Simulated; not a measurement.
We consider rock-salt SrS, described by r²SCAN-D4 (plane waves, PAW).

Input:

Input:
```yaml
crystal:
  lattice:
    - [0.0, 3.032573224, 3.032573224]
    - [3.032573224, 0.0, 3.032573224]
    - [3.032573224, 3.032573224, 0.0]
  atoms:
    - { symbol: Sr, position: [0.0, 0.0, 0.0] }
    - { symbol: S, position: [0.5, 0.5, 0.5] }
basis:
  ecutwfc: 560
  ecutrho_ratio: 4
  xc_grid: 3
kpoints:
  mp_grid: { grid: [10, 10, 10] }
hamiltonian:
  xc: r2scan
  dispersion: d4
  pseudopotentials: { kind: paw }
scf:
  occupations: { method: fermi_dirac, width: 0.01 }
  convergence: { dr2_threshold: 0.0000000002 }
output:
  forces: true
  stress: true
  eigenvalues: true
```

The run printed, among other lines:

```
Crystal: 2 atoms, lattice volume = 55.778 Å³
Basis set: ecut = 560 eV, 1687 PW (Γ), exchange–correlation on 108×108×108 points (27 copies of the dense FFT grid, shifted against one another)
Bands: 12, of which v1, the nominal top of the filled ones, is band 8 counted from 1 (7 counted from 0)
Symmetry: 48 space group operations
Space group: Fm-3m (ITA 225), of the structure as read, at distance tolerance 3.8e-5 Å
k-points: 47 of 1000
Functional: x = r2scan, c = r2scan; τ floored in thin density (d = 2e-4 eV/Å³)
SCF iter   1: F=—  HF=-4465.975294 eV  |F-HF|=—  |Δ(HF+E_count)|=         —  Δρ=3.58e-3  dr2=5.07e-3  dr2_τ=9.35e-3
SCF iter   2: F=—  HF=-4466.022051 eV  |F-HF|=—  |Δ(HF+E_count)|=   4.68e-2  Δρ=2.09e-3  dr2=1.12e-3  dr2_τ=1.66e-4
  ...
SCF iter   8: F=—  HF=-4466.022363 eV  |F-HF|=—  |Δ(HF+E_count)|=   4.67e-9  Δρ=1.42e-6  dr2=1.01e-9  dr2_τ=9.50e-11
SCF iter   9: F=-4466.022363 eV  HF=-4466.022363 eV  |F-HF|=8.19e-12  |Δ(HF+E_count)|=  2.33e-10  Δρ=2.42e-7  dr2=2.42e-11  dr2_τ=1.90e-12
SCF 1 converged in 9 iterations: F = -4466.022363 eV  dr2 = 2.42e-11
SCF converged after 9 iterations
Free energy (F): -4466.022363 eV
Internal energy: -4466.022363 eV  (E = F + TS)
E sigma→0 (E₀):  -4466.022363 eV
Fermi energy:    6.813946 eV
--- Forces (eV/Å), atoms counted from 1 ---
  atom   1  Sr    -0.00000000     0.00000000    -0.00000000
  atom   2  S      0.00000000     0.00000000     0.00000000
--- Stress (GPa, compression-positive) ---
       -1.014618      -0.000000       0.000000
       -0.000000      -1.014618       0.000000
        0.000000      -0.000000      -1.014618
  P = ⅓ Tr σ = -1.0146 GPa (-10.146 kbar)
```

The cell is one volume of an energy–volume scan, off the minimum.

The PAW data were made under PBE.
